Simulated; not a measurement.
# Nudged elastic band run: C3H7NS

The input (input.yaml):

```yaml
crystal:
  periodic: [false, false, false]
  atoms:
    - { symbol: C, position_ang: [-1.431391, -0.315812, 0.452966] }
    - { symbol: "N", position_ang: [-0.444135, 0.762119, 0.515668] }
    - { symbol: C, position_ang: [0.803088, 0.728429, -0.011254] }
    - { symbol: C, position_ang: [1.196456, -0.543956, -0.710095] }
    - { symbol: S, position_ang: [1.856213, 2.073984, 0.129707] }
    - { symbol: H, position_ang: [-2.316719, -0.004595, 1.010837] }
    - { symbol: H, position_ang: [-1.728596, -0.528576, -0.581532] }
    - { symbol: H, position_ang: [-1.04339, -1.237122, 0.903089] }
    - { symbol: H, position_ang: [-0.698149, 1.624293, 0.983366] }
    - { symbol: H, position_ang: [2.200795, -0.440438, -1.117592] }
    - { symbol: H, position_ang: [0.500344, -0.778879, -1.527999] }
    - { symbol: H, position_ang: [1.182485, -1.394547, -0.01316] }
basis:
  gaussian: { orbitals: "6-31G" }
hamiltonian:
  xc: r2scan
  dispersion: d4
neb:
  order_check: false
  images: 9
  f_tol: 0.05
  max_iterations: 45
  initial_path: linear
  final_atoms:
    - { symbol: C, position_ang: [-1.39599483, -0.35440996, 0.52835186] }
    - { symbol: "N", position_ang: [-0.38523583, 0.69734949, 0.64247743] }
    - { symbol: C, position_ang: [0.81612339, 0.71440789, 0.01718725] }
    - { symbol: C, position_ang: [1.12212254, -0.4617724, -0.86902085] }
    - { symbol: S, position_ang: [1.90972062, 2.01599784, 0.24204537] }
    - { symbol: H, position_ang: [-1.74733171, -0.46182508, -0.50529356] }
    - { symbol: H, position_ang: [-1.00566908, -1.32189375, 0.86710086] }
    - { symbol: H, position_ang: [-2.2466656, -0.0843328, 1.15731518] }
    - { symbol: H, position_ang: [-0.58204642, 1.4945206, 1.23669809] }
    - { symbol: H, position_ang: [2.10446614, -0.33207461, -1.32070105] }
    - { symbol: H, position_ang: [0.37206174, -0.56110525, -1.66698392] }
    - { symbol: H, position_ang: [1.11545002, -1.39996198, -0.29517566] }
```

Command:

```bash
$ dft run input.yaml --threads 1 --pin off --max-ram 2048MiB --backend cpu --events-out ev --progress --plain --runs-dir out
```

Output, in part (warnings, iteration lines, the closing report on the highest movable image, with atoms numbered from 0):

```
NEB end point (image 0): max|allowed force component| = 1.147e-2 eV/Å (the criterion of neb.relax_end_points is 1.000e-2)
NEB end point (image 10): max|allowed force component| = 6.767e-3 eV/Å (the criterion of neb.relax_end_points is 1.000e-2)
NEB iter   1: max|band force component| = 6.001e1 eV/Å  barrier→ = 23.9948 eV  barrier← = 23.9950 eV  Δτ_max = 0.1985 Å  (275 SCF iters)
NEB iter   2: max|band force component| = 2.503e1 eV/Å  barrier→ = 9.3195 eV  barrier← = 9.3197 eV  Δτ_max = 0.1941 Å  (279 SCF iters)
NEB iter   3: max|band force component| = 1.167e1 eV/Å  barrier→ = 4.3750 eV  barrier← = 4.3752 eV  Δτ_max = 0.1951 Å  (256 SCF iters)
NEB iter   4: max|band force component| = 5.209e0 eV/Å  barrier→ = 1.4276 eV  barrier← = 1.4278 eV  Δτ_max = 0.1955 Å  (271 SCF iters)
NEB iter   5: max|band force component| = 1.575e0 eV/Å  barrier→ = 0.2187 eV  barrier← = 0.2189 eV  Δτ_max = 0.1077 Å  (280 SCF iters)
NEB iter   6: max|band force component| = 4.463e-1 eV/Å  barrier→ = 0.0390 eV  barrier← = 0.0392 eV  CI = image 4  Δτ_max = 0.1890 Å  (246 SCF iters)
NEB iter   7: max|band force component| = 5.037e0 eV/Å  barrier→ = 1.4516 eV  barrier← = 1.4518 eV  CI = image 5  Δτ_max = 0.1008 Å  (254 SCF iters)
NEB iter   8: max|band force component| = 4.577e0 eV/Å  barrier→ = 0.9999 eV  barrier← = 1.0001 eV  CI = image 5  Δτ_max = 0.1709 Å  (252 SCF iters)
NEB iter   9: max|band force component| = 1.952e0 eV/Å  barrier→ = 0.1441 eV  barrier← = 0.1442 eV  CI = image 5  Δτ_max = 0.1302 Å  (247 SCF iters)
NEB iter  10: max|band force component| = 8.090e-1 eV/Å  barrier→ = 0.0680 eV  barrier← = 0.0681 eV  CI = image 5  Δτ_max = 0.0847 Å  (253 SCF iters)
NEB iter  11: max|band force component| = 1.900e-1 eV/Å  barrier→ = 0.0272 eV  barrier← = 0.0274 eV  CI = image 5  Δτ_max = 0.0312 Å  (254 SCF iters)
NEB iter  12: max|band force component| = 1.006e-1 eV/Å  barrier→ = 0.0270 eV  barrier← = 0.0272 eV  CI = image 5  Δτ_max = 0.0189 Å  (247 SCF iters)
NEB iter  13: max|band force component| = 7.827e-2 eV/Å  barrier→ = 0.0267 eV  barrier← = 0.0269 eV  CI = image 5  Δτ_max = 0.0226 Å  (215 SCF iters)
NEB iter  14: max|band force component| = 4.338e-2 eV/Å  barrier→ = 0.0268 eV  barrier← = 0.0269 eV  CI = image 5  Δτ_max = 0.0000 Å  (469 SCF iters)
Total energy: -15544.80434210 eV, -571.2610229253 hartree
Atom 0 at    -1.356630    -0.419055     0.674003 Å, force    -0.025311    -0.017816    -0.002799 eV/Å
Atom 1 at    -0.338005     0.627028     0.714102 Å, force     0.043031     0.042641    -0.010357 eV/Å
Atom 2 at     0.788953     0.721559    -0.031596 Å, force     0.003748    -0.034264     0.021084 eV/Å
Atom 3 at     1.063898    -0.378150    -1.022663 Å, force    -0.009595     0.010057    -0.011100 eV/Å
Atom 4 at     1.855181     2.051781     0.169965 Å, force     0.001753     0.011661    -0.005462 eV/Å
Atom 5 at    -2.319858    -0.008749     0.347069 Å, force    -0.010824     0.003965    -0.006719 eV/Å
Atom 6 at    -1.062024    -1.205023    -0.020843 Å, force     0.006608    -0.003120    -0.001741 eV/Å
Atom 7 at    -1.483931    -0.864295     1.667519 Å, force     0.001692    -0.000705     0.010262 eV/Å
Atom 8 at    -0.479728     1.392189     1.365989 Å, force    -0.012423    -0.011983     0.004914 eV/Å
Atom 9 at     1.998255    -0.165475    -1.539998 Å, force    -0.000443     0.000421    -0.000156 eV/Å
Atom 10 at     0.258363    -0.453808    -1.766710 Å, force     0.000395    -0.003485    -0.001081 eV/Å
Atom 11 at     1.152527    -1.353103    -0.522836 Å, force     0.001367     0.002627     0.003156 eV/Å
Dipole moment:    -0.892356    -0.801818     0.056807 e Å
```

The run converged. Another band between the same ends (9 images) ends at a top of the same energy, where a vibrational analysis finds 1 clearly imaginary mode. Limits of this set-up: no polarisation functions.

Final band (atoms are numbered from 1 in the order of the input):

```tsv
image	path coordinate (Å)	energy (eV)	dihedral H7–C1–N2–H9 (°)
0	0.00	0.000	116
1	0.40	0.001	129
2	0.79	0.007	143
3	1.19	0.017	157
4	1.59	0.025	170
5	1.98	0.027	-177
6	2.31	0.023	-166
7	2.65	0.015	-155
8	2.98	0.007	-143
9	3.31	0.001	-131
10	3.65	0.000	-120
```

Time of the run: 5 min on 1 thread of AMD EPYC 9R45 96-Core Processor (Zen 5), with other jobs on the host, peak memory 0.17 GiB.
